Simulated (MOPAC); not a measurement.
# C3H5FS (SMILES CC(=S)CF): AM1

Aim: the vertical ionisation energy of C3H5FS at AM1, from 2 runs. 

The results are computed with MOPAC 23.2.5.

11 further runs of the same task are left out: 1 that didn't finish, 10 set aside as unsound or not needed.

## (1) The system as given

The species is C3H5FS (10 atoms), meant as a singlet with charge 0. As SMILES, `CC(=S)CF`. The shape was relaxed beforehand at AM1. This is one conformer, not always the lowest.

Bond lengths: C1–C2 1.480 Å, C2–S3 1.536 Å, C2–C4 1.512 Å, C4–F5 1.381 Å, C1–H6 1.121 Å, C1–H7 1.117 Å, C1–H8 1.121 Å, C4–H9 1.128 Å, C4–H10 1.128 Å. Some angles: C1–C2–S3 124.5°, C1–C2–C4 114.3°, S3–C2–C4 121.1°, C2–C4–F5 114.3°, C2–C1–H6 110.0°, C2–C1–H7 111.5°, C2–C1–H8 110.0°, C2–C4–H9 108.8°, C2–C4–H10 108.8°, F5–C4–H9 108.2°.

## (2) The harmonic vibrations at AM1

Input file run.mop:

```
FORCE THERMO(298,398,100) AM1 AUX(PRECISION=9) THREADS=1
job C3H5FS

C      0.477259 +1    -0.592019 +1     1.020741 +1
C      0.264174 +1    -0.423158 +1    -0.434422 +1
S      0.844475 +1    -1.349876 +1    -1.513017 +1
C     -0.594817 +1     0.765026 +1    -0.804879 +1
F     -1.039060 +1     1.503356 +1     0.274447 +1
H      0.972108 +1     0.320440 +1     1.443520 +1
H      1.112308 +1    -1.484951 +1     1.240011 +1
H     -0.508564 +1    -0.708870 +1     1.540953 +1
H     -1.495916 +1     0.398635 +1    -1.376535 +1
H     -0.001172 +1     1.447580 +1    -1.479250 +1
```

The run is started by

```console
$ mopac run.mop
```

run.out:

```text
MOPAC v23.2.5
AM1 CALCULATION RESULTS
[...]
           Empirical Formula: C3 H5 S F  =    10 atoms
      MOLECULAR POINT GROUP   :   Cs
[...]
 DIPOLE           X         Y         Z       TOTAL
 POINT-CHG.     0.357     0.440     0.004     0.566
 HYBRID        -0.867    -1.294    -0.000     1.557
 SUM           -0.509    -0.855     0.004     0.995
          GRADIENT NORM =   0.10344
[...]
          ZERO POINT ENERGY      47.446 KCAL/MOL
[...]
 FREQUENCY            37.48         C  4 -- F  5         +20.8% (999.0%)      0.0%
[...]
 FREQUENCY           193.42         C  1 -- H  8         +34.4% (313.5%)      0.1%
[...]
 FREQUENCY          3029.36         C  1 -- H  8         +48.7% ( 72.2%)     97.5%
[...]
 FREQUENCY          3045.42         C  4 -- H  9         +49.2% ( 69.3%)     96.9%
[...]
 FREQUENCY          3054.36         C  1 -- H  7         +54.6% ( 76.5%)     99.1%
[...]
 FREQUENCY          3138.63         C  1 -- H  7         +44.5% ( 64.4%)     97.7%
[...]
   TEMP. (K)   PARTITION FUNCTION   H.O.F.    ENTHALPY  HEAT CAPACITY ENTROPY
                                   KCAL/MOL   CAL/MOLE    CAL/K/MOL  CAL/K/MOL
 298.00  VIB.     0.2183D+02                  1877.3035    12.5370    12.4268
         ROT.     0.1353D+06                   888.2803     2.9808    26.4603
         INT.     0.2954D+07                  2765.5838    15.5178    38.8871
         TRA.     0.8549D+27                  1480.4672     4.9680    39.4715
         TOT.                      -33.981    4246.0510    20.4859    78.3586
 298.00  VIB.     0.2183D+02                  1877.3035    12.5370    12.4268
         ROT.     0.1353D+06                   888.2803     2.9808    26.4603
[...]
           FORCE CONSTANT IN CARTESIAN COORDINATES (Millidynes/A)
    ATOM   CHEMICAL       X               Y               Z
   NUMBER   SYMBOL  FORCE CONSTANT  FORCE CONSTANT  FORCE CONSTANT
      1       C        8.839063        8.385679        7.438363
      2       C        9.344842        8.879253        3.022543
      3       S        2.362824        4.416750        0.240371
      4       C        9.409929        9.763101        7.597278
      5       F        4.831542        6.204699        0.745959
      6       H        1.295554        1.696177        3.620761
      7       H        1.425273        4.676729        0.640726
      8       H        1.296344        1.698745        3.617403
      9       H        2.224920        0.917867        3.511981
     10       H        2.226190        0.917392        3.511186
[...]
 * JOB ENDED NORMALLY *
[...]
```

It took 0.08 s on 1 thread of Intel Xeon 6975P-C (Granite Rapids), shared host.

## (3) The doublet cation: a single-point energy at AM1

Input file job.mop:

```
AM1 DISP UHF CHARGE=1 1SCF THREADS=1 AUX(PRECISION=6)
C3H5FS, AM1

C      0.477259 1    -0.592019 1     1.020741 1
C      0.264174 1    -0.423158 1    -0.434422 1
S      0.844475 1    -1.349876 1    -1.513017 1
C     -0.594817 1     0.765026 1    -0.804879 1
F     -1.039060 1     1.503356 1     0.274447 1
H      0.972108 1     0.320440 1     1.443520 1
H      1.112308 1    -1.484951 1     1.240011 1
H     -0.508564 1    -0.708870 1     1.540953 1
H     -1.495916 1     0.398635 1    -1.376535 1
H     -0.001172 1     1.447580 1    -1.479250 1
```

The run is started by

```console
$ mopac job.mop
```

job.out:

```text
MOPAC v23.2.5
AM1 CALCULATION RESULTS
[...]
           Empirical Formula: C3 H5 S F  =    10 atoms
      MOLECULAR POINT GROUP   :   Cs
[...]
     SCF FIELD WAS ACHIEVED
[...]
                              SUM =        159.78582 KCAL/MOL = FINAL HEAT OF FORMATION
          TOTAL ENERGY            =      -1123.75011 EV
          ELECTRONIC ENERGY       =      -3341.92971 EV
          CORE-CORE REPULSION     =       2218.17960 EV
          COSMO AREA              =        121.16 SQUARE ANGSTROMS
          COSMO VOLUME            =        110.10 CUBIC ANGSTROMS
          IONIZATION POTENTIAL    =         16.294861 EV
          ALPHA SOMO LUMO (EV)    =        -16.910 -6.872
          BETA  SOMO LUMO (EV)    =        -16.295 -7.988
          NO. OF ALPHA ELECTRONS  =         15
          NO. OF BETA  ELECTRONS  =         14
          MOLECULAR WEIGHT        =         92.1309         POINT GROUP:  Cs
[...]
                             CARTESIAN COORDINATES
   1    C        0.477259000    -0.592019000     1.020741000
   2    C        0.264174000    -0.423158000    -0.434422000
   3    S        0.844475000    -1.349876000    -1.513017000
   4    C       -0.594817000     0.765026000    -0.804879000
   5    F       -1.039060000     1.503356000     0.274447000
   6    H        0.972108000     0.320440000     1.443520000
   7    H        1.112308000    -1.484951000     1.240011000
   8    H       -0.508564000    -0.708870000     1.540953000
   9    H       -1.495916000     0.398635000    -1.376535000
  10    H       -0.001172000     1.447580000    -1.479250000
           Empirical Formula: C3 H5 S F  =    10 atoms
[...]
              NET ATOMIC CHARGES AND DIPOLE CONTRIBUTIONS
  ATOM NO.   TYPE          CHARGE      No. of ELECS.   s-Pop       p-Pop
    1          C          -0.217135        4.2171     1.22520     2.99193
    2          C          -0.409917        4.4099     1.30059     3.10933
    3          S           0.925914        5.0741     1.88459     3.18950
    4          C           0.032030        3.9680     1.22259     2.74538
    5          F          -0.103060        7.1031     1.92637     5.17669
    6          H           0.175512        0.8245     0.82449
    7          H           0.124258        0.8757     0.87574
    8          H           0.175440        0.8246     0.82456
    9          H           0.148542        0.8515     0.85146
   10          H           0.148415        0.8516     0.85159
 DIPOLE           X         Y         Z       TOTAL
 POINT-CHG.     2.669    -4.151    -3.657     6.142
 HYBRID        -0.492     0.800     1.063     1.419
 SUM            2.177    -3.351    -2.594     4.764
[...]
                    (S**2)  =    0.996705
[...]
 * JOB ENDED NORMALLY *
[...]
```

Wall time 0.04 s (1 thread of Intel Xeon 6975P-C (Granite Rapids), shared host).

## (4) Results

Level: AM1.

| quantity | value |
| --- | --- |
| run 2, AM1: heat of formation | -34.0 kcal/mol |
| run 2, AM1: lowest harmonic wavenumber | 37 cm⁻¹ |
| run 2, AM1: highest harmonic wavenumber | 3139 cm⁻¹ |
| run 2, AM1: zero-point energy | 198.5 kJ/mol |
| doublet cation: total energy | -41.29705 Eh |
| doublet cation: HOMO energy (over α and β) | -16.30 eV |
| doublet cation: LUMO energy (over α and β) | -7.99 eV |
| doublet cation: heat of formation | 159.8 kcal/mol |
| doublet cation: ⟨S²⟩ | 0.997 |
| vertical ionisation energy (to the doublet cation) | 8.403 eV |

Removing an electron at fixed nuclei costs 8.40 eV (194 kcal/mol). All 24 modes (run 2, AM1) are real, so the shape is a minimum at this level. ⟨S²⟩ (doublet cation) is 1.00 where a pure doublet has 0.75: the reference is spin-contaminated.
